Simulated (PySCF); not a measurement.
Compound: C3H3F3.
SMILES with atom numbers: `[F:1]/[CH:2]=[CH:3]\[CH:4]([F:5])[F:6]` (hydrogens: H7 on C2; H8 on C3; H9 on C4)

The same species was optimised twice, with GFN2-xTB and with PBE0-D3(BJ)/def2-SVP (PySCF), and the same property calculations (PySCF, gas phase) were run on both structures.

```tsv
coordinate	GFN2-xTB	PBE0-D3(BJ)/def2-SVP	change
C3–C4 (Å)	1.498	1.488	-0.010
C2=C3 (Å)	1.320	1.329	+0.009
F1–C2 (Å)	1.334	1.327	-0.007
C4–F6 (Å)	1.357	1.354	-0.003
C4–F5 (Å)	1.357	1.355	-0.002
F5–C4–F6 (°)	105.9	107.1	+1.2
C3–C4–F5 (°)	110.4	109.9	-0.5
C3–C4–F6 (°)	110.4	110.0	-0.4
C2–C3–C4 (°)	123.4	123.8	+0.4
F1–C2–C3 (°)	122.5	122.7	+0.2
C2–C3–C4–F5 (°)	-122	-121	+1
```

Rotational constants: A = 6908, B = 2044, C = 1920 MHz (GFN2-xTB) against A = 6889, B = 2052, C = 1921 MHz (PBE0-D3(BJ)/def2-SVP). Point groups within 0.08 Å: Cs and Cs.

On the GFN2-xTB structure: lowest singlet, TDDFT (eV) 7.57 [CAM-B3LYP/def2-SVPD]; lowest triplet, Tamm–Dancoff (eV) 4.44 [CAM-B3LYP/def2-SVPD]; isotropic polarisability (au) 40.1 [CAM-B3LYP/def2-SVPD]; HOMO (eV) -9.90 [CAM-B3LYP/def2-SVPD]; LUMO (eV) 0.48 [CAM-B3LYP/def2-SVPD]; dipole (D) 2.39 [CAM-B3LYP/def2-SVPD]; HOMO (eV) -8.38 [PBE0/pcSseg-1]; LUMO (eV) -0.47 [PBE0/pcSseg-1]; dipole (D) 2.31 [PBE0/pcSseg-1]; GIAO shielding of F1 (ppm) 291.8 [PBE0/pcSseg-1]; GIAO shielding of C2 (ppm) 23.7 [PBE0/pcSseg-1]; GIAO shielding of C3 (ppm) 71.7 [PBE0/pcSseg-1]; GIAO shielding of C4 (ppm) 71.7 [PBE0/pcSseg-1]; GIAO shielding of F5/F6 (mean) (ppm) 302.1 [PBE0/pcSseg-1].

Task: What do these properties become on the PBE0-D3(BJ)/def2-SVP structure?

Result: 
```
                                    property                level  on GFN2-xTB  on PBE0-D3(BJ)/def2-SVP  change
                  lowest singlet, TDDFT (eV)  CAM-B3LYP/def2-SVPD         7.57                     7.52   -0.05
           lowest triplet, Tamm–Dancoff (eV)  CAM-B3LYP/def2-SVPD         4.44                     4.37   -0.07
               isotropic polarisability (au)  CAM-B3LYP/def2-SVPD         40.1                     40.3    +0.2
                                   HOMO (eV)  CAM-B3LYP/def2-SVPD        -9.90                    -9.82   +0.08
                                   LUMO (eV)  CAM-B3LYP/def2-SVPD         0.48                     0.49   +0.01
                                  dipole (D)  CAM-B3LYP/def2-SVPD         2.39                     2.34   -0.05
energy, GFN2-xTB geometry as zero (kcal/mol)  CAM-B3LYP/def2-SVPD          0.0                     -0.1    -0.1
                                   HOMO (eV)        PBE0/pcSseg-1        -8.38                    -8.31   +0.07
                                   LUMO (eV)        PBE0/pcSseg-1        -0.47                    -0.46   +0.01
                                  dipole (D)        PBE0/pcSseg-1         2.31                     2.26   -0.05
energy, GFN2-xTB geometry as zero (kcal/mol)        PBE0/pcSseg-1          0.0                     -0.1    -0.1
                  GIAO shielding of F1 (ppm)        PBE0/pcSseg-1        291.8                    290.7    -1.1
                  GIAO shielding of C2 (ppm)        PBE0/pcSseg-1         23.7                     22.9    -0.8
                  GIAO shielding of C3 (ppm)        PBE0/pcSseg-1         71.7                     70.3    -1.4
                  GIAO shielding of C4 (ppm)        PBE0/pcSseg-1         71.7                     73.1    +1.4
        GIAO shielding of F5/F6 (mean) (ppm)        PBE0/pcSseg-1        302.1                    303.8    +1.7
```

The heavy atoms differ by 0.010 Å rms after alignment. Among bonds between heavy atoms C2=C3 and C3–C4 change most and about equally (-0.010 to +0.009 Å). Changes are differences of the printed values. Neither structure is proved a minimum here.

The values belong to the conformer `[F:1]/[CH:2]=[CH:3]\[CH:4]([F:5])[F:6]`: C2–C3–C4–F5 -121°.

Wall time of the runs with 9 atoms in the input: PBE0/pcSseg-1 NMR shielding (2 runs), 18 to 45 s each; TDDFT CAM-B3LYP/def2-SVPD (2 runs), 30 to 63 s each; PBE0-D3(BJ)/def2-SVP geometry optimisation, 56 s. They ran on one thread of Arm Neoverse N1 or Intel Xeon at 2.5 GHz. This isn't a like-for-like benchmark. The hosts were shared with other jobs.
